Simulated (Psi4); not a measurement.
**UMP2/CBS (density fitting, density fitting for correlation, extrapolation mp2/cc-pv[tq]z) run of CHF2 (difluoromethyl radical)**

Aim: the vertical doublet–quartet gap of CHF2 (difluoromethyl radical) at UMP2/CBS (density fitting, density fitting for correlation, extrapolation mp2/cc-pv[tq]z), from 2 runs. 

The calculation is run with Psi4 1.11.

4 further runs of the same task are left out: 3 that didn't finish, 1 set aside as unsound or not needed.

## Step 1: The structure to begin with

CHF2: 4 atoms, total charge 0, spin state doublet. SMILES: `F[CH]F`. The shape is that of a PBE0-D4/def2-TZVP optimisation.

Bond lengths: F1–C2 1.321 Å, C2–F3 1.321 Å, C2–H4 1.090 Å. Angles: F1–C2–F3 111.3°, F1–C2–H4 114.3°, F3–C2–H4 114.3°.

## Step 2: The energy at UMP2/CBS (density fitting, density fitting for correlation, extrapolation mp2/cc-pv[tq]z)

run.py reads:

```python
import psi4

psi4.set_memory(1600000000)
psi4.set_num_threads(1)
psi4.set_output_file('psi4.out', False)

mol = psi4.geometry("""
0 2
F     -1.208200     0.264600    -0.141700
C      0.038600     0.063400     0.244400
F      0.433100    -1.166800    -0.029600
H      0.736500     0.838700    -0.073100
no_reorient
no_com
""")

psi4.set_options(dict(reference='uhf', freeze_core=True))

e_tot = psi4.energy("mp2/cc-pv[tq]z")
print(f'mp2/cc-pv[tq]z energy: {e_tot:.10f} Eh')
```

On the command line:

```bash
$ python run.py
```

psi4.out:

```text
[...]
  Running in c1 symmetry.
[...]
  Nuclear repulsion =   70.538268333855839
[...]
  Multiplicity = 2
[...]
  Nalpha       = 13
  Nbeta        = 12
[...]
    Number of basis functions: 195
[...]
   @DF-UHF iter   1:  -237.32988391000430   -6.07749e-01   1.75556e-03 ADIIS/DIIS
[...]
   @DF-UHF iter  13:  -237.36065945645376   -4.00746e-12   8.32908e-09 DIIS
[...]
   @S^2 Observed:                7.561195226E-01
[...]
    Orbital Energies [Eh]
    ---------------------
    Alpha Occupied:
       1A    -26.335447     2A    -26.335429     3A    -11.415904
       4A     -1.697151     5A     -1.633781     6A     -0.973728
       7A     -0.804455     8A     -0.787640     9A     -0.779895
      10A     -0.700219    11A     -0.655893    12A     -0.625254
      13A     -0.424790
    Alpha Virtual:
      14A      0.161410    15A      0.264768    16A      0.287326
      17A      0.386937    18A      0.486700    19A      0.535763
      20A      0.551923    21A      0.585908    22A      0.765362
      23A      0.771750    24A      0.853838    25A      0.886843
[...]
  @DF-UHF Final Energy:  -237.36065945645376
   => Energetics <=
    Nuclear Repulsion Energy =             70.5382683338558394
    One-Electron Energy =                -470.1543849371688566
    Two-Electron Energy =                 162.2554571468592428
    Total Energy =                       -237.3606594564537602
  UHF NO Occupations:
  HONO-2 :   11  A 1.9994120
  HONO-1 :   12  A 1.9983236
[...]
 Multipole Moments:
 ------------------------------------------------------------------------------------
     Multipole            Electronic (a.u.)      Nuclear  (a.u.)        Total (a.u.)
 ------------------------------------------------------------------------------------
 L = 1.  Multiply by 2.5417464519 to convert [e a0] to [Debye]
 Dipole X            :         11.7714745          -11.3530966            0.4183779
 Dipole Y            :         13.5231288          -13.0404331            0.4826957
 Dipole Z            :          0.3178703           -0.2804354            0.0374350
 Magnitude           :                                                    0.6398723
[...]
```

On the terminal:

```text
mp2/cc-pv[tq]z energy: -238.1163314167 Eh
```

Wall time 10 s (1 thread of Intel Xeon Platinum 8488C (Sapphire Rapids), shared host); peak memory 0.37 GiB.

## Step 3: The quartet

job.inp reads:

```
memory 1600 MB

molecule m {
  0 4
  F     -2.28316710     0.50002153    -0.26777419
  C      0.07294343     0.11980864     0.46184906
  F      0.81844038    -2.20493244    -0.05593589
  H      1.39178329     1.58491330    -0.13813898
  units au
  no_reorient
  no_com
}

set {
  reference uhf
  freeze_core true
}

e = energy('mp2/cc-pv[tq]z')
```

On the command line:

```bash
$ psi4 job.inp job.out -n 1
```

job.out:

```text
[...]
  Running in c1 symmetry.
[...]
  Nuclear repulsion =   70.538268483602025
[...]
  Multiplicity = 4
[...]
  Nalpha       = 14
  Nbeta        = 11
[...]
    Number of basis functions: 195
[...]
   @DF-UHF iter   1:  -236.86722553896013   -1.45090e-01   1.77430e-03 DIIS/ADIIS
[...]
   @DF-UHF iter  16:  -236.92850835285799   -5.88329e-12   8.53167e-09 DIIS
[...]
   @S^2 Observed:                3.761941505E+00
[...]
    Orbital Energies [Eh]
    ---------------------
    Alpha Occupied:
       1A    -26.451235     2A    -26.451218     3A    -11.523637
       4A     -1.804300     5A     -1.740620     6A     -1.145167
       7A     -0.937996     8A     -0.898619     9A     -0.881695
      10A     -0.801841    11A     -0.780013    12A     -0.756179
      13A     -0.546413    14A     -0.164487
    Alpha Virtual:
      15A      0.196562    16A      0.217436    17A      0.324585
      18A      0.410950    19A      0.442055    20A      0.450218
      21A      0.483170    22A      0.688069    23A      0.702524
      24A      0.779861    25A      0.813350    26A      0.892225
[...]
  @DF-UHF Final Energy:  -236.92850835285799
   => Energetics <=
    Nuclear Repulsion Energy =             70.5382684836020246
    One-Electron Energy =                -467.3904963796302354
    Two-Electron Energy =                 159.9237195431702503
    Total Energy =                       -236.9285083528579889
  UHF NO Occupations:
  HONO-2 :   12  A 1.0000000
  HONO-1 :   13  A 1.0000000
[...]
 Multipole Moments:
 ------------------------------------------------------------------------------------
     Multipole            Electronic (a.u.)      Nuclear  (a.u.)        Total (a.u.)
 ------------------------------------------------------------------------------------
 L = 1.  Multiply by 2.5417464519 to convert [e a0] to [Debye]
 Dipole X            :         10.4661782          -11.3530966           -0.8869184
 Dipole Y            :         12.0568135          -13.0404330           -0.9836195
 Dipole Z            :          0.7045446           -0.2804353            0.4241092
 Magnitude           :                                                    1.3906834
[...]
```

Wall time 9 s (1 thread of Intel Xeon Platinum 8488C (Sapphire Rapids), shared host); peak memory 0.37 GiB.

## Step 4: What came out

Level: UMP2/CBS (density fitting, density fitting for correlation, extrapolation mp2/cc-pv[tq]z).

| quantity | value |
| --- | --- |
| doublet: total energy | -238.11633 Eh |
| doublet: correlation energy | -735.9 mEh |
| doublet: ⟨S²⟩ of the reference determinant | 0.756 |
| quartet: total energy | -237.67265 Eh |
| quartet: correlation energy | -719.9 mEh |
| quartet: ⟨S²⟩ of the reference determinant | 3.762 |
| vertical energy of the quartet above the doublet | 12.073 eV |

**Reading.** At this shape the quartet lies 12.07 eV (278 kcal/mol) above the doublet.
